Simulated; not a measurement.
Results of RPBE (PAW) for HgS (P3₂21, No. 154).

Settings: plane-wave cutoff 520 eV, 12×12×4 k mesh (along the axes of the cell as run), Fermi–Dirac smearing 0.01 eV, scalar-relativistic PAW data made under PBE.

Cell (relaxed at this level):

```
CELL_PARAMETERS angstrom
      2.82246    -4.88865     0.00000
      2.82246     4.88865     0.00000
      0.00000     0.00000    10.05969
ATOMIC_POSITIONS crystal
  Hg 0.84491 0.00000 0.66667
  Hg 0.00000 0.84491 0.33333
  Hg 0.15509 0.15509 0.00000
  S  0.33970 0.00000 0.16667
  S  0.00000 0.33970 0.83333
  S  0.66030 0.66030 0.50000
```

Q: What does this level give for the bulk modulus and band gap?

A: 
bulk modulus: 0.83 GPa
band gap: 2.46 eV

Note: this is cinnabar, whose helical Hg–S chains are held together largely by weak forces. RPBE has no dispersion term, so the chains drift far apart, and the cell is far larger and softer than that of real cinnabar. Both values belong to these nearly unbound chains. The bulk modulus comes from volumes at which shape and atoms were relaxed.

Spin–orbit coupling is not included.

Static lattice: no zero-point or thermal effects.
